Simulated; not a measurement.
in.yaml

```yaml
crystal:
  periodic: [false, false, false]
  atoms:
    - {symbol: Ga, position_ang: [0.000000, 0.000000, 0.000000]}
    - {symbol: As, position_ang: [0.000000, 0.000000, 2.585100]}
basis:
  gaussian: {orbitals: def2-SVPD}
total_charge: 1
magnetization: {spin_polarized: false, initial_magnetization: 1}
correlation: {method: bccd_t, electrons: outside_noble_gas}
```

```sh
$ dft run in.yaml --threads 1 --pin off --events-out ev --progress --plain --max-ram 2393MiB
```

(1) Roughly how long does this take on 1 thread of Arm Neoverse V2, shared host, and how much host memory?

```
720 factors; integrals over basis functions are off by at most 5.4e-4 eV
mean field evaluation 1: about -113104.9538 eV, gradient 1.7e1 eV
mean field evaluation 2: about -113104.9574 eV, gradient 1.7e1 eV
mean field evaluation 4: about -113106.6457 eV, gradient 5.1e0 eV
mean field evaluation 8: about -113106.9381 eV, gradient 2.8e-1 eV
mean field evaluation 16: about -113106.9461 eV, gradient 1.3e-6 eV
mean field evaluation 32: about -113106.7191 eV, gradient 3.1e-4 eV
mean field evaluation 64: about -113106.9046 eV, gradient 1.8e0 eV
mean field evaluation 96: about -113106.2177 eV, gradient 8.8e0 eV
mean field evaluation 128: about -113101.1557 eV, gradient 2.8e0 eV
mean field evaluation 160: about -113101.3058 eV, gradient 1.3e0 eV
...
mean field -113107.19356678 eV, -4156.6126967696 hartree, gradient 3.0e-6 eV, S^2 0.750000; 20 other end points of the search recorded, 0 dependent functions left out
...
determinant -113107.19356678 eV, -4156.6126967696 hartree, with singles and doubles -113110.86676176 eV, -4156.7476841954 hartree
determinant -113107.18862385 eV, -4156.6125151203 hartree, with singles and doubles -113110.82343824 eV, -4156.7460920857 hartree
determinant -113106.94610367 eV, -4156.6036026682 hartree, with singles and doubles -113110.79160216 eV, -4156.7449221311 hartree
determinant -113106.94587360 eV, -4156.6035942133 hartree, with singles and doubles -113110.79136109 eV, -4156.7449132721 hartree
determinant -113106.71907614 eV, -4156.5952595604 hartree, with singles and doubles -113110.67954005 eV, -4156.7408039244 hartree
determinant -113101.25260857 eV, -4156.3943705826 hartree, with singles and doubles -113105.74992163 eV, -4156.5596437892 hartree
determinant -113107.19356678 eV, -4156.6126967696 hartree, with singles and doubles -113110.82541482 eV, -4156.7461647233 hartree
determinant -113107.18862385 eV, -4156.6125151203 hartree, with singles and doubles -113110.81116162 eV, -4156.7456409281 hartree
determinant -113106.94610367 eV, -4156.6036026682 hartree, with singles and doubles -113110.79240390 eV, -4156.7449515947 hartree
determinant -113106.94587360 eV, -4156.6035942133 hartree, with singles and doubles -113110.79263281 eV, -4156.7449600068 hartree
determinant -113106.71907614 eV, -4156.5952595604 hartree, with singles and doubles -113110.67344647 eV, -4156.7405799896 hartree
unrestricted determinant -113108.77279545 eV, -4156.6707323528 hartree, S^2 1.8313
28 core orbitals not correlated: weight in the atoms' cores, before any rotation towards them, 0.999 or more for the frozen orbitals, at most 0.001 for the correlated occupied ones
reference -113106.94610368 eV, -4156.6036026687 hartree; 4, 3 occupied and 44, 45 virtual orbitals, 720 factors
second order -2.85155806 eV of doubles, -0.10816769 eV of singles
...
cycle   3  -3.84452026 eV  change    2.1e-3 eV  update   1.6e-3
cycle   4  -3.84401027 eV  change    5.1e-4 eV  update   6.9e-4
cycle   5  -3.84384000 eV  change    1.7e-4 eV  update   4.2e-4
cycle   6  -3.84347314 eV  change    3.7e-4 eV  update   2.9e-4
cycle   7  -3.84321278 eV  change    2.6e-4 eV  update   2.0e-4
cycle   8  -3.84298924 eV  change    2.2e-4 eV  update   1.3e-4
cycle   9  -3.84281873 eV  change    1.7e-4 eV  update   7.5e-5
cycle  10  -3.84276322 eV  change    5.6e-5 eV  update   2.9e-5
cycle  11  -3.84274568 eV  change    1.8e-5 eV  update   1.3e-5
cycle  12  -3.84274365 eV  change    2.0e-6 eV  update   7.0e-6
perturbative correction -0.18972802 eV, -0.0069723763 hartree
WARN: in the space of 8 natural orbitals, full CI finds another state of this spin 0.460 eV below this run's state, or below the method's energy where it doesn't find this run's state
Total energy: -113110.97857536 eV, -4156.7517932695 hartree
```

The program found a lower state of this spin, so this energy isn't the lowest state's.

Answers

(1) 51 s wall and 0.24 GiB.
